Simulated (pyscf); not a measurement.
Elementary routes open to H₂N–Si•(NH₂)–NH₂ + hydrogen (H₂) in the gas phase (doublet surface):
A. ammonia (NH₃) + H₂N–SiH•–NH₂ (N–Si, H–H broken; H–N, H–Si formed)
B. H₂N–SiH(NH₂)–NH₂ + H atom (H•) (H–H broken; H–Si formed)

Structures and frequencies: ωB97X-D3(BJ)/def2-SVP in PySCF.

Q: Rank the routes by free-energy barrier at 298 K, lowest first, for ωB97M-D3(BJ)/def2-TZVP energies (ideal gas, 1 atm, RRHO with modes under 100 cm⁻¹ raised to 100, one conformer, R ln 2 for rigid chiral ones).

A: B (16.9 kcal/mol), A (53.9 kcal/mol)

Route B is the fastest of these, ahead of the next by 37.0 kcal/mol. The most stable products are those of B (ΔG = +7.6 kcal/mol), so kinetics and thermodynamics agree. At 1200 K B is still the fastest. Only these routes are compared; each barrier is that of the saddle found, and lower ones may exist.
